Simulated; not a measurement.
Pulling on the S1–H2 bond in SH (multiplicity 2 held). Energies count from the point at 1.347 Å.


Restricted levels (R-, RO-) in cc, def2 and unpolarised 6-31G sets keep to the state of the molecule at rest. Unrestricted levels (U-) break spin symmetry where that is lower. Active spaces are followed from rest. Levels need not reach the same state.

Cores are frozen in the correlated methods.

Run with an electronic-structure code. Each number belongs to the level named beside it.

Energies in kJ/mol.

| R (Å) | RO-HF/cc-pV(T+d)Z | RO-SCS-MP2/cc-pV(T+d)Z | U-CCSD(T)/cc-pV(T+d)Z | FIC-MRCISD+Q on CASSCF(7,5)/cc-pV(T+d)Z |
|---|---|---|---|---|
| 1.078 | 141 | 143 | 146 | 146 |
| 1.213 | 23 | 25 | 27 | 27 |
| 1.347 | 0 | 0 | 0 | 0 |
| 1.482 | 25 | 22 | 19 | 20 |
| 1.617 | 73 | 66 | 60 | 60 |
| 1.819 | 163 | 146 | 134 | 134 |
| 2.021 | 255 | 227 | 207 | 203 |
| 2.358 | 393 | 340 | 297 | 286 |
| 2.695 | 505 | 418 | 337 | 328 |
| 3.099 | 607 | 467 | 350 | 346 |
| 3.638 | 701 | 473 | 353 | 352 |
| 4.312 | 773 | 415 | 354 | 353 |
| 5.389 | 833 | 252 | 354 | 354 |

Doubts at one or more of the structures used: a restricted determinant that unrestricted orbitals would lower (RO-HF/cc-pV(T+d)Z, RO-SCS-MP2/cc-pV(T+d)Z); a spin-contaminated determinant (U-CCSD(T)/cc-pV(T+d)Z); T1 above 0.05 (U-CCSD(T)/cc-pV(T+d)Z).
